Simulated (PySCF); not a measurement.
Ligands exchanged one at a time, B Cl-CH3. Gas-phase values, no solvent. Strings in code marks are SMILES.

The four lowest singlet excitations (Tamm–Dancoff). Level of theory: PySCF 2.14.0 with PBE-D3(BJ)/def2-TZVP // PBE0-D4/def2-TZVP. Excitations are Tamm–Dancoff values on a coarser integration grid. The basis has no diffuse functions, so Rydberg states are missing or too high.

| state | energy (eV) | wavelength (nm) | oscillator strength |
|---|---|---|---|
| S1 | 5.41 | 229 | 0.000 |
| S2 | 5.65 | 219 | 0.001 |
| S3 | 6.73 | 184 | 0.136 |
| S4 | 7.45 | 166 | 0.002 |

Name which member gives these states.
A) `CB(C)Cl`
B) `ClB(Cl)Cl`
C) `CB(C)C`
D) `CB(Cl)Cl`

D, `CB(Cl)Cl`
